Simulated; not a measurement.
We consider CaCO3 (R-3c, No. 167), described by PBE0 (PAW).

Input:

Input:
```yaml
crystal:
  lattice:
    - [5.866457, -2.494, 0.0]
    - [5.866457, 2.494, 0.0]
    - [4.806185, 0.0, 4.187593]
  atoms:
    - { symbol: Ca, position: [0.0, 0.0, 0.0] }
    - { symbol: Ca, position: [0.5, 0.5, 0.5] }
    - { symbol: C, position: [0.25, 0.25, 0.25] }
    - { symbol: C, position: [0.75, 0.75, 0.75] }
    - { symbol: O, position: [0.9933, 0.5067, 0.25] }
    - { symbol: O, position: [0.25, 0.9933, 0.5067] }
    - { symbol: O, position: [0.5067, 0.25, 0.9933] }
    - { symbol: O, position: [0.0067, 0.4933, 0.75] }
    - { symbol: O, position: [0.75, 0.0067, 0.4933] }
    - { symbol: O, position: [0.4933, 0.75, 0.0067] }
basis:
  ecutwfc: 460
  ecutrho_ratio: 4
  xc_grid: 2
kpoints:
  mp_grid: { grid: [6, 6, 6] }
  band_path: { path: [[0, 0, 0], [0.375, 0.375, 0.375]], npoints: 1 }
hamiltonian:
  xc: pbe0
  dispersion: none
  pseudopotentials: { kind: paw }
scf:
  occupations: { method: fermi_dirac, width: 0.01 }
  convergence: { dr2_threshold: 0.000000001 }
output:
  forces: true
  stress: true
  eigenvalues: true
  write_bands: true
```

Task: How many irreducible k-points, plane waves at Γ does the program set up, and what pressure does the run end with?

Result: 32 irreducible k-points, 2749 plane waves at Γ; P = 0.66 GPa, so the cell is compressed and would expand at this level.

Excerpt of the program's output:

```
WARN output.stress: scf.exx.energy_threshold = 1e-6 eV is looser than the 1e-7 eV advised for a stress under a hybrid functional (1e-8 eV for each atom of the …
Crystal: 10 atoms, lattice volume = 122.537 Å³
Basis set: ecut = 460 eV, 2749 PW (Γ), exchange–correlation on 90×90×90 points (8 copies of the dense FFT grid, shifted against one another)
Bands: 42, of which v1, the nominal top of the filled ones, is band 32 counted from 1 (31 counted from 0)
Symmetry: 12 space group operations
Space group: R-3c (ITA 167), of the structure as read, at distance tolerance 5.0e-5 Å
k-points: 32 of 216
Functional: x = pbe(κ = 0.804, μ = 0.2195149727645171), c = pbe(β = 0.06672455060314922), warm-up for x = 0.75 pbe(κ = 0.804, μ = 0.2195149727645171) + 0.25 exact, c = pbe(β = 0.06672455060314922)
SCF iter   1: F=—  HF=-7548.141174 eV  |F-HF|=—  |Δ(HF+E_count)|=         —  Δρ=1.39e-3  dr2=3.70e-4
SCF iter   2: F=-7548.144778 eV  HF=-7548.143858 eV  |F-HF|=9.20e-4  |Δ(HF+E_count)|=   2.68e-3  Δρ=7.04e-4  dr2=7.92e-5
Crystal: 10 atoms, lattice volume = 122.537 Å³
Initial density: handed on by an earlier stage of this run
Functional: x = 0.75 pbe(κ = 0.804, μ = 0.2195149727645171) + 0.25 exact, c = pbe(β = 0.06672455060314922)
  ...
Crystal: 10 atoms, lattice volume = 122.537 Å³
SCF 3 converged in 6 iterations: F = -7549.858374 eV  dr2 = 3.39e-10
Crystal: 10 atoms, lattice volume = 122.537 Å³
SCF iter   1: F=—  HF=-7549.858375 eV  |F-HF|=—  |Δ(HF+E_count)|=         —  Δρ=2.66e-6  dr2=2.28e-9
SCF iter   2: F=-7549.858375 eV  HF=-7549.858375 eV  |F-HF|=1.64e-10  |Δ(HF+E_count)|=   1.22e-8  Δρ=1.27e-6  dr2=4.18e-10
SCF 4 converged in 2 iterations: F = -7549.858375 eV  dr2 = 4.18e-10
Free energy (F): -7549.858375 eV
Internal energy: -7549.858375 eV  (E = F + TS)
E sigma→0 (E₀):  -7549.858375 eV
Fermi energy:    6.993499 eV
--- Forces (eV/Å), atoms counted from 1 ---
  atom   1  Ca    -0.00000000     0.00000000     0.00000000
  atom   2  Ca    -0.00000000     0.00000000     0.00000000
  atom   3  C      0.00000000    -0.00000000    -0.00000000
  atom   4  C      0.00000000     0.00000000    -0.00000000
  atom   5  O     -0.00000000    -0.06663490    -0.00000000
  atom   6  O      0.01416421     0.03331745    -0.05594222
  atom   7  O     -0.01416421     0.03331745     0.05594222
  atom   8  O      0.00000000     0.06663490     0.00000000
  atom   9  O     -0.01416421    -0.03331745     0.05594222
  atom  10  O      0.01416421    -0.03331745    -0.05594222
--- Stress (GPa, compression-positive) ---
        0.758842       0.000000       0.038862
        0.000000       0.605355       0.000000
        0.038862       0.000000       0.615195
  P = ⅓ Tr σ = 0.6598 GPa (6.598 kbar)
```

The PAW data were made under PBE.

Note: cell and atoms aren't relaxed at this level (largest force 0.07 eV/Å, pressure 0.7 GPa).

The program is a quantum-chemistry and plane-wave code.
